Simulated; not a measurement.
**A barrier at the coupled-cluster level**

Start structure (AlNH$_{4}$, closed shell), relaxed at PBE0-D4/def2-TZVP:

Al1  (-0.358, 0.575, -0.476)
N2  (0.405, -0.652, 0.540)
H3  (-0.061, 0.537, -2.031)
H4  (-1.293, 1.643, 0.226)
H5  (0.290, -0.726, 1.537)
H6  (1.017, -1.378, 0.204)
(Å)

The step: AlNH₄ ([NH2][AlH2]) → AlH + NH₃ (still joined by a long Al–N bond); bonds formed: N2–H3; bonds broken: Al1–H3; bonds weakened to dative contacts: Al1–N2. Program: an electronic-structure code. Basis: def2-TZVPP and def2-QZVPP. Cores are frozen in the correlated methods. Extrapolation: Hartree–Fock as exp(−7.88 √X), correlation as X^−2.97. Energies below are by CCSD(T) at an estimated basis limit (MP2 extrapolated from triple and quadruple zeta, plus CCSD(T) − MP2 in triple zeta).

(1) What are the electronic barrier and the energy of the step, from the start structure to the end structure? (Judge from chemistry; the value comes from the calculation.)

The T1 diagnostic stays at or below 0.020. The restricted Hartree–Fock reference is unstable towards an unrestricted one at one or more of these structures. A large double-excitation amplitude points to some diradical character; no triplet was computed.

Answers

(1) By the calculation: Barrier 3.152 eV; step energy 1.570 eV (uphill); reverse barrier, their difference, 1.582 eV. Barrier and step energy count from the start structure, the reverse barrier from the end structure.

The saddle point: One imaginary mode of 1466i cm⁻¹.
```csv
pair,start (Å),saddle (Å),end (Å)
N2–H3,2.87,1.45,1.02
Al1–N2,1.77,1.90,2.22
Al1–H3,1.58,1.71,2.73
```

Zero-point energy (harmonic, PBE0-D4): ZPE is 1.056 eV at the start and 0.998 eV at the saddle, so the barrier goes from 3.152 to 3.095 eV.

First-order rate constant out of the start structure at 698 K by transition-state theory, with harmonic vibrational free energies alone and no tunnelling: ΔA‡ = 3.126 eV, so k = (kB T/h) exp(−ΔA‡/kB T) ≈ 10^-9 s⁻¹ (an order of magnitude at best: rotation, the number of equivalent paths and anharmonicity are left out).

Labels in which every atom is bracketed show which atoms are joined, not bond orders.

For scale, one of the runs: CCSD(T)/def2-TZVPP, 129 basis functions, launched by `dft run in.yaml --threads 2 --pin off --events-out ev --progress --plain --max-ram 4352MiB`. Hardware: 2 CPU threads of an Arm Neoverse V2, shared host. Wall time about 3.6 s.
